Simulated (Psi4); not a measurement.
Intermolecular potential of CH4 ··· Br2 (SMILES C and BrBr), singlet. Monomers: optimised at B3LYP-D3(BJ) (def2-TZVP), held rigid. Orientation: a random orientation, not optimised. R is the distance of the centres of mass, along which the second monomer moves.

Geometry at R = 4.20 Å (first 5 atoms: monomer A):
```
7

C      0.0000     0.0000     0.0000
H     -0.2599     0.8724     0.5979
H      0.8874     0.2175    -0.5928
H      0.2009    -0.8443     0.6580
H     -0.8284    -0.2456    -0.6631
Br     0.9058     0.8454    -3.7693
Br     1.5235    -1.3325    -4.2570
```

- PBE/def2-TZVP, counterpoise-corrected (Psi4)
- PBE-D3(BJ)/def2-TZVP, counterpoise-corrected (Psi4)
- M06-2X/def2-TZVP, counterpoise-corrected (Psi4)
- SAPT0/jun-cc-pVDZ, frozen core (Psi4)

Interaction energies in kJ/mol; the last columns give the difference from SAPT0:

```tsv
R / Å	PBE/def2-TZVP	PBE-D3(BJ)/def2-TZVP	M06-2X/def2-TZVP	SAPT0/jun-cc-pVDZ	PBE/def2-TZVP − SAPT0/jun-cc-pVDZ	PBE-D3(BJ)/def2-TZVP − SAPT0/jun-cc-pVDZ	M06-2X/def2-TZVP − SAPT0/jun-cc-pVDZ
3.58	9.84	4.80	5.76	9.83	0.01	-5.03	-4.06
3.81	3.73	-0.50	0.94	3.54	0.19	-4.05	-2.61
3.97	1.53	-2.18	-0.41	1.33	0.20	-3.51	-1.74
4.20	-0.06	-3.07	-1.06	-0.20	0.14	-2.86	-0.86
4.39	-0.59	-3.09	-1.15	-0.69	0.10	-2.40	-0.46
4.56	-0.76	-2.86	-1.13	-0.83	0.07	-2.03	-0.30
4.94	-0.69	-2.09	-0.97	-0.76	0.07	-1.33	-0.21
5.17	-0.55	-1.64	-0.85	-0.64	0.10	-0.99	-0.21
5.68	-0.27	-0.90	-0.53	-0.40	0.14	-0.49	-0.12
6.37	-0.08	-0.39	-0.18	-0.21	0.13	-0.18	0.02
7.44	-0.01	-0.13	-0.02	-0.08	0.07	-0.05	0.06
8.66	0.00	-0.05	0.00	-0.03	0.03	-0.02	0.03
```

PBE/def2-TZVP is furthest from SAPT0/jun-cc-pVDZ at 3.97 (0.20 kJ/mol, above); its mean absolute difference over the points is 0.10 kJ/mol.

PBE-D3(BJ)/def2-TZVP is furthest from SAPT0/jun-cc-pVDZ at 3.58 (-5.03 kJ/mol, below); its mean absolute difference over the points is 1.91 kJ/mol.

M06-2X/def2-TZVP is furthest from SAPT0/jun-cc-pVDZ at 3.58 (-4.06 kJ/mol, below); its mean absolute difference over the points is 0.89 kJ/mol.
